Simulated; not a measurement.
The input, for the program:

```yaml
crystal:
  periodic: [false, false, false]
  atoms:
    - {symbol: Ga, position_ang: [0.000000, -0.042570, 0.722235]}
    - {symbol: C, position_ang: [0.000000, 0.135597, -1.203049]}
    - {symbol: O, position_ang: [0.000000, 0.005359, -2.345494]}
    - {symbol: H, position_ang: [0.000000, 1.243885, 1.606842]}
basis:
  gaussian: {orbitals: STO-3G}
magnetization: {spin_polarized: true, initial_magnetization: 2}
hamiltonian: {xc: hf}
output: {orbitals: {seedname: orbitals}}
```

```sh
$ dft run in.yaml --threads 1 --pin off --events-out ev --progress --plain --max-ram 2393MiB
```

(1) Roughly how long does this take on 1 thread of Arm Neoverse V1, shared host, and how much host memory?

```
330 factors; integrals over basis functions are off by at most 4.3e-5 eV
mean field evaluation 1: about -54763.9868 eV, gradient 1.6e1 eV
mean field evaluation 2: about -54764.0253 eV, gradient 1.6e1 eV
mean field evaluation 4: about -54766.3479 eV, gradient 3.4e0 eV
mean field evaluation 8: about -54765.9276 eV, gradient 3.8e0 eV
mean field evaluation 16: about -54769.9949 eV, gradient 1.9e-2 eV
mean field evaluation 32: about -54769.9969 eV, gradient 6.1e-3 eV
mean field evaluation 64: about -54769.9941 eV, gradient 3.1e-2 eV
mean field evaluation 96: about -54769.9015 eV, gradient 2.0e-1 eV
mean field evaluation 128: about -54768.4987 eV, gradient 1.6e1 eV
mean field evaluation 160: about -54769.8196 eV, gradient 1.4e-1 eV
mean field evaluation 192: about -54764.8490 eV, gradient 1.3e1 eV
mean field evaluation 224: about -54769.7753 eV, gradient 1.6e-1 eV
mean field evaluation 256: about -54766.5274 eV, gradient 1.3e0 eV
mean field evaluation 288: about -54764.0123 eV, gradient 1.5e0 eV
mean field -54769.99689860 eV, -2012.7602615863 hartree, gradient 3.0e-6 eV, S^2 2.036529; 7 other end points of the search recorded, 0 dependent functions left out
reference -54769.99689860 eV, -2012.7602615863 hartree; 24, 22 occupied and 5, 7 virtual orbitals, 330 factors
Total energy: -54769.99689860 eV, -2012.7602615863 hartree
```

Answers

(1) 2.2 s wall and 0.09 GiB.
